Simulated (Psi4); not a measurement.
# MP2/cc-pVDZ (DKH3, fitted SCF) run of AlHO2 (SMILES [O]=[Al][OH])

Aim: the electrostatic solvation energy at fixed shape (ddCOSMO, methanol) of AlHO2 at MP2/cc-pVDZ (DKH3, fitted SCF), from 2 runs. 

Program for the calculation: Psi4 1.11.

4 further runs of the same task are left out: 1 that didn't finish, 3 set aside as unsound or not needed.

## (1) The system as given

AlHO2: 4 atoms, total charge 0, spin state singlet. SMILES: `[O]=[Al][OH]`. The shape comes from GFN2-xTB, which is rough for such elements, and wasn't checked as a minimum.

Bond lengths: O1–Al2 1.572 Å, Al2–O3 1.628 Å, O3–H4 0.949 Å. Angles: O1–Al2–O3 180.0°, Al2–O3–H4 179.6°.

## (2) A single-point energy at MP2/cc-pVDZ (DKH3, fitted SCF)

The input, input.json:

```json
{
  "schema_name": "qcschema_input",
  "schema_version": 1,
  "molecule": {
    "schema_name": "qcschema_molecule",
    "schema_version": 2,
    "symbols": ["O", "Al", "O", "H"],
    "geometry": [-3.0345789, -2.65268415, -1.23058965, -0.89576798, -0.78436862, -0.3615613, 1.32044613, 1.1509188, 0.53876092, 2.60990075, 2.28613397, 1.05339003],
    "molecular_charge": 0,
    "molecular_multiplicity": 1,
    "fix_symmetry": "c1",
    "fix_com": true,
    "fix_orientation": true
  },
  "driver": "energy",
  "model": {
    "method": "mp2",
    "basis": "cc-pVDZ"
  },
  "keywords": {
    "scf_type": "df",
    "freeze_core": true,
    "mp2_type": "conv",
    "relativistic": "dkh",
    "dkh_order": 3
  }
}
```

On the command line:

```bash
$ psi4 --qcschema input.json -n 1 --memory 1600MB
```

stdout:

```text
[...]
  Running in c1 symmetry.
[...]
  Nuclear repulsion =   87.552351018068592
[...]
  Multiplicity = 1
[...]
  Nalpha       = 15
  Nbeta        = 15
[...]
    Number of basis functions: 51
[...]
   @DF-RHF iter   1:  -392.42010829607727   -1.00660e+00   1.60174e-02 DIIS/ADIIS
[...]
   @DF-RHF iter  11:  -392.71611695912111   -1.36993e-11   7.13179e-09 DIIS
[...]
    Orbital Energies [Eh]
    ---------------------
    Doubly Occupied:
       1A    -58.647921     2A    -20.609979     3A    -20.486947
       4A     -4.951596     5A     -3.250962     6A     -3.249218
       7A     -3.249218     8A     -1.361973     9A     -1.164482
      10A     -0.772532    11A     -0.558150    12A     -0.558149
      13A     -0.449168    14A     -0.399570    15A     -0.399570
[...]
  @DF-RHF Final Energy:  -392.71611695912111
   => Energetics <=
    Nuclear Repulsion Energy =             87.5523510180685918
    One-Electron Energy =                -720.3180679105544186
    Two-Electron Energy =                 240.0495999333646751
    Total Energy =                       -392.7161169591211092
[...]
 Multipole Moments:
 ------------------------------------------------------------------------------------
     Multipole            Electronic (a.u.)      Nuclear  (a.u.)        Total (a.u.)
 ------------------------------------------------------------------------------------
 L = 1.  Multiply by 2.5417464519 to convert [e a0] to [Debye]
 Dipole X            :         24.5433621          -22.7481451            1.7952170
 Dipole Y            :         21.4967621          -19.9247809            1.5719812
 Dipole Z            :          9.9072737           -9.1815367            0.7257370
 Magnitude           :                                                    2.4941177
[...]
	SCS-MP2 Total Energy (a.u.)        :  -393.14513303402589
	SOS-MP2 Total Energy (a.u.)        :  -393.10495265756083
	SCSN-MP2 Total Energy (a.u.)       :  -392.92826934685684
[...]
	SOS-PI-MP2 Total Energy (a.u.)     :  -393.16975860730076
[...]
	MP2 Total Energy (a.u.)            :  -393.16068783721619
[...]
```

The result, in JSON:

```text
{
 "driver": "energy",
 "model": {
  "method": "mp2",
  "basis": "cc-pVDZ"
 },
 "success": true,
 "return_result": -393.1606878372162,
 "properties": {
  "calcinfo_nbasis": 51,
  "calcinfo_nmo": 51,
  "calcinfo_nalpha": 15,
  "calcinfo_nbeta": 15,
  "calcinfo_natom": 4,
  "nuclear_repulsion_energy": 87.55235101806859,
  "return_energy": -393.1606878372162,
  "scf_one_electron_energy": -720.3180679105544,
  "scf_two_electron_energy": 240.04959993336468,
  "scf_dipole_moment": [1.795216951057494, 1.5719811847265284, 0.7257369664267035],
  "scf_total_energy": -392.7161169591211,
  "scf_iterations": 11,
  "mp2_same_spin_correlation_energy": -0.12054112939531553,
  "mp2_opposite_spin_correlation_energy": -0.32402974869975965,
  "mp2_singles_energy": 0.0,
  "mp2_doubles_energy": -0.44457087809507523,
  "mp2_correlation_energy": -0.4445708780950781,
  "mp2_total_energy": -393.1606878372162
 }
}
```

Run time: 5.7 s. Hardware: 1 thread of AMD EPYC 7R43 (Zen 3), shared host; peak memory 0.24 GiB.

## (3) The energy at MP2/cc-pVDZ (DKH3, fitted SCF, ddCOSMO methanol)

The input, input.dat:

```
memory 1600 MB

molecule m {
  0 1
  O     -1.605830    -1.403740    -0.651200
  Al    -0.474020    -0.415070    -0.191330
  O      0.698750     0.609040     0.285100
  H      1.381100     1.209770     0.557430
  units angstrom
  symmetry c1
  no_reorient
  no_com
}

set globals {
  basis cc-pVDZ
  scf_type df
  freeze_core true
  mp2_type conv
  relativistic dkh
  dkh_order 3
  ddx true
  ddx_model cosmo
  ddx_solvent methanol
  ddx_radii_set uff
}

e_tot, wfn = energy("mp2", return_wfn=True)
print_variables()
```

On the command line:

```bash
$ psi4 -n 1 input.dat output.dat
```

output.dat:

```text
[...]
  Running in c1 symmetry.
[...]
  Nuclear repulsion =   87.552350944766232
[...]
  Multiplicity = 1
[...]
  Nalpha       = 15
  Nbeta        = 15
[...]
    Number of basis functions: 51
[...]
   @DF-RHF iter   1:  -392.47289296122932   -1.05960e+00   1.57745e-02 ADIIS/DIIS
[...]
   @DF-RHF iter  11:  -392.74165341959684   -9.66338e-13   5.48816e-09 DIIS
[...]
    Orbital Energies [Eh]
    ---------------------
    Doubly Occupied:
       1A    -58.656875     2A    -20.592127     3A    -20.499080
       4A     -4.958284     5A     -3.257936     6A     -3.256432
       7A     -3.256431     8A     -1.342754     9A     -1.185165
      10A     -0.753721    11A     -0.539113    12A     -0.539106
      13A     -0.476918    14A     -0.423852    15A     -0.423835
[...]
  @DF-RHF Final Energy:  -392.74165341959684
   => Energetics <=
    Nuclear Repulsion Energy =             87.5523509447662320
    One-Electron Energy =                -720.3367518406818135
    Two-Electron Energy =                 240.0717710352576830
    DD Solvation Energy =                 -0.0290235589389084
    Total Energy =                       -392.7416534195967870
[...]
 Multipole Moments:
 ------------------------------------------------------------------------------------
     Multipole            Electronic (a.u.)      Nuclear  (a.u.)        Total (a.u.)
 ------------------------------------------------------------------------------------
 L = 1.  Multiply by 2.5417464519 to convert [e a0] to [Debye]
 Dipole X            :         24.8239612          -22.7481452            2.0758161
 Dipole Y            :         21.7422506          -19.9247809            1.8174697
 Dipole Z            :         10.0208310           -9.1815367            0.8392943
 Magnitude           :                                                    2.8838556
[...]
	SCS-MP2 Total Energy (a.u.)        :  -393.16128807553724
	SOS-MP2 Total Energy (a.u.)        :  -393.12205006616676
	SCSN-MP2 Total Energy (a.u.)       :  -392.94883010907273
[...]
	SOS-PI-MP2 Total Energy (a.u.)     :  -393.18544950726175
[...]
	MP2 Total Energy (a.u.)            :  -393.17636465318304
[...]
```

Run time: 13 s. Hardware: 1 thread of AMD EPYC 7R43 (Zen 3), shared host; peak memory 0.28 GiB.

## (4) Outcome

Level: MP2/cc-pVDZ (DKH3, fitted SCF), 7 core orbitals frozen.

```
                                                      quantity          value
                                       gas phase: total energy  -393.16069 Eh
                gas phase: HOMO energy (Hartree–Fock orbitals)      -10.87 eV
                gas phase: LUMO energy (Hartree–Fock orbitals)        1.20 eV
              gas phase: HOMO–LUMO gap (Hartree–Fock orbitals)       12.07 eV
        gas phase: correlation energy (7 core orbitals frozen)     -444.6 mEh
                               ddCOSMO, methanol: total energy  -393.17636 Eh
        ddCOSMO, methanol: HOMO energy (Hartree–Fock orbitals)      -11.53 eV
        ddCOSMO, methanol: LUMO energy (Hartree–Fock orbitals)        1.40 eV
      ddCOSMO, methanol: HOMO–LUMO gap (Hartree–Fock orbitals)       12.94 eV
ddCOSMO, methanol: correlation energy (7 core orbitals frozen)     -434.7 mEh
                 ddCOSMO, methanol: solvent term in the energy   -76.2 kJ/mol
              energy change from gas to solvent at fixed shape      -0.427 eV
```

In words: The solvent model (ddCOSMO, methanol) lowers the energy by 0.43 eV (−9.8 kcal/mol) at the same shape. It holds the electrostatic part alone, without cavity or dispersion terms.
